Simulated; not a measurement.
# B₂H (quartet): inputs that go wrong at angle B2–B1–H3 = 89.2°

3 inputs are run for B₂H (quartet) as typed; the log has to tell whether the result can be used and what must change.

Program: an electronic-structure code, Gaussian basis. Level of theory: the settings change from run to run. These are calculated values, not measurements.

9 further runs of the same task are left out: 1 for a mislabelled method, 6 that didn't finish, 2 set aside as unsound or not needed.

### 1 What is computed

The geometry derives from a PBE0/def2-TZVP stationary point (not a proven minimum). One angle is set to the value named; bond lengths are kept.

3 atoms, charge 0, spin multiplicity 4.

Atoms are counted from 1 here; the program's logs count them from 0.

Bond lengths: B1–B2 1.520 Å, B1–H3 1.178 Å. Angles: B2–B1–H3 89.2°.

### 2 Attempt 1

in.yaml

```yaml
crystal:
  periodic: [false, false, false]
  atoms:
    - {symbol: B, position_ang: [-0.554549, 0.000000, 0.473163]}
    - {symbol: B, position_ang: [0.528034, 0.000000, -0.594410]}
    - {symbol: H, position_ang: [0.284393, 0.000000, 1.300473]}
basis:
  gaussian: {orbitals: 6-31G}
magnetization: {spin_polarized: false, initial_magnetization: 3}
correlation: {method: sc_nevpt2, electrons: valence, active_space: {window: {electrons: 5, orbitals: 5}, states: [{multiplicity: 4, weights: [1, 1]}], root: 5}}
accuracy: high
scf: {lower_state_search: full}
```

The run is started by

```
> dft run in.yaml --threads 1 --pin off --events-out ev --progress --plain --max-ram 2393MiB
```

The program printed:

```text
Error: the active space averages no state 5, counted from zero
```

Wall time 0.03 s (1 thread of Arm Neoverse V1, shared host).

Diagnosis: The run was refused. The root asked for lies beyond the states averaged. Fix: average more states or name a lower root.

### 3 Attempt 2

in.yaml

```yaml
crystal:
  periodic: [false, false, false]
  atoms:
    - {symbol: B, position_ang: [-0.554549, 0.000000, 0.473163]}
    - {symbol: B, position_ang: [0.528034, 0.000000, -0.594410]}
    - {symbol: H, position_ang: [0.284393, 0.000000, 1.300473]}
basis:
  gaussian: {orbitals: aug-cc-pVDZ}
magnetization: {spin_polarized: false, initial_magnetization: 3}
correlation: {method: caspt2, electrons: valence}
```

Same command.

The program printed:

```text
Error: YAML parse error: error: line 10 column 23: unknown variant `caspt2`, expected one of mp2, rpa, ccsd, ccsd_t, bccd, bccd_t, ccsdt, ccsdt_q, ccsdt_q_b, ccsdtq, fci, sc_nevpt2, fic_nevpt4_sd, fic_mrcisd_q, fic_mrcisd_q_relaxed
  --> <input>:10:23
   |
 8 |   gaussian: {orbitals: aug-cc-pVDZ}
 9 | magnetization: {spin_polarized: false, initial_magnetization: 3}
10 | correlation: {method: caspt2, electrons: valence}
   |                       ^ unknown variant `caspt2`, expected one of mp2, rpa, ccsd, ccsd_t, bccd, bccd_t, ccsdt, ccsdt_q, ccsdt_q_b, ccsdtq, fci, sc_nevpt2, fic_nevpt4_sd, fic_mrcisd_q, fic_mrcisd_q_relaxed
```

Run time: 0.03 s. Hardware: 1 thread of Arm Neoverse V1, shared host.

What is wrong: The run was refused. The method's name isn't one that the program knows. To mend it, name one from the list in the message.

### 4 Attempt 3

in.yaml

```yaml
crystal:
  periodic: [false, false, false]
  atoms:
    - {symbol: B, position_ang: [-0.554549, 0.000000, 0.473163]}
    - {symbol: B, position_ang: [0.528034, 0.000000, -0.594410]}
    - {symbol: H, position_ang: [0.284393, 0.000000, 1.300473]}
basis:
  gaussian: {orbitals: def2-mTZVP}
magnetization: {spin_polarized: false, initial_magnetization: 3}
hamiltonian: {xc: r2scan}
correlation: {active_space: {window: {electrons: 5, orbitals: 5}}}
scf: {lower_state_search: full}
```

Same command.

The program printed:

```text
Error: invalid value for `correlation.active_space`: it starts from restricted Hartree–Fock orbitals; set hamiltonian.xc: hf without magnetization.spin_polarized
```

Wall time 0.03 s (1 thread of Arm Neoverse V1, shared host).

What is wrong: The run was refused. An active space is asked on a functional's orbitals. Cure: start from Hartree-Fock.

### 5 How the runs ended

```
attempt                   level    ended                                                cause    time
      1       NEVPT2(5,5)/6-31G  refused   the root asked for lies beyond the states averaged  0.03 s
      2    'caspt2'/aug-cc-pVDZ  refused   the method's name isn't one that the program knows  0.03 s
      3  CASSCF(5,5)/def2-mTZVP  refused  an active space is asked on a functional's orbitals  0.03 s
```

3 refused.
